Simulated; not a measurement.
Species: silicic acid, sum formula H₄SiO₄, net charge 0, singlet state. 
Geometry from a B3LYP-D3(BJ)/def2-TZVP optimisation:
SMILES: O[Si](O)(O)O
```xyz
9

Si     0.0000     0.0000     0.0000
O      1.0070    -0.0221    -1.2898
O     -1.4696     0.1493    -0.7044
O      0.1298    -1.3336     0.9396
O      0.3327     1.2064     1.0545
H      1.9177    -0.2768    -1.1241
H     -2.2079     0.3566    -0.1267
H     -0.1937    -2.1579     0.5689
H      0.4839     2.0782     0.6818
```
Charge 0, spin multiplicity 1.


Quantity: enthalpy of formation at 298 K (from the atomisation energy, B3LYP-D3(BJ)/def2-TZVP harmonic zero-point and thermal terms from the program, and the atoms' enthalpies of formation in the G2/97 table, which holds older values for B and Si; no spin-orbit terms, and no core term in the frozen-core levels), in kcal/mol. Cores are frozen in the correlated levels unless marked. Open shells are spin-unrestricted. No spin-orbit coupling. Non-relativistic. The coupled-cluster limit lacks core correlation, which all-electron functionals hold. CBS(X,Y): correlation extrapolated as X^-3; Hartree-Fock from the larger set. The bracket is a focal-point correction in the basis named.

```csv
level,program,enthalpy of formation at 298 K (kcal/mol)
PBE/def2-TZVPD,unnamed code,-317.9
PBE0-D4/def2-TZVPD,unnamed code + dftd4,-297.1
```

**Question.** Estimate the value at RI-MP2/CBS(aug-cc-pV(T+d)Z,aug-cc-pV(Q+d)Z)+[CCSD(T)-MP2]/aug-cc-pV(T+d)Z as computed with an electronic-structure code.

**Answer.** -323.4 kcal/mol, so PBE0-D4/def2-TZVPD differs from it by 26.3 kcal/mol.
